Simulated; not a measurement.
A run for the program: R-wB97X-V/def2-TZVPPD on H2O (SMILES O). Files ending in .json are basis or fitting sets from the Basis Set Exchange.

Input:
```yaml
crystal:
  periodic: [false, false, false]
  atoms:
    - {symbol: O, position_ang: [0.25536175, -0.53033593, 0.32901628]}
    - {symbol: H, position_ang: [-0.44668994, -0.95934262, -0.17215458]}
    - {symbol: H, position_ang: [0.69917444, 0.06262352, -0.28711103]}
basis:
  gaussian:
    orbitals: def2-TZVPPD.json
hamiltonian:
  xc: {name: wB97X-V}
scf: {lower_state_search: off}
```

The log:

```
WARN dft: RAYON_NUM_THREADS=1 ignored (pool sized by the plan → 1); use --threads N
Functional definition: wB97X-V
these checks for a lower state are left out or cut short: stability, starts, cluster_reference, orbital_swaps, neighbouring_geometries, increment
integrals: 0.01 GiB planned
302 factors; their error is unknown
integrals: 0.04 GiB planned
104 factors; integrals over basis functions are off by at most 3.0e-5 eV
mean field: 0.16 GiB planned
mean field evaluation 1: about -2076.8904 eV, gradient 4.4e1 eV
mean field evaluation 2: about -2076.3830 eV, gradient 4.9e1 eV
mean field evaluation 4: about -2079.9545 eV, gradient 2.8e-1 eV
mean field evaluation 8: about -2079.9583 eV, gradient 2.2e-2 eV
mean field -2079.95834918 eV, -76.4370594861 hartree, gradient 6.9e-6 eV, S^2 0.000000; 0 other end points of the search recorded, 0 dependent functions left out
reference -2079.95834726 eV, -76.4370594155 hartree; 5, 5 occupied and 69, 69 virtual orbitals, 302 factors
Total energy: -2079.95834726 eV, -76.4370594155 hartree
Checks for a lower state left out: stability, starts, cluster_reference, orbital_swaps, neighbouring_geometries, increment
```

The calculation finished and met its thresholds.

Cost: around 0.9 core-seconds (rough).
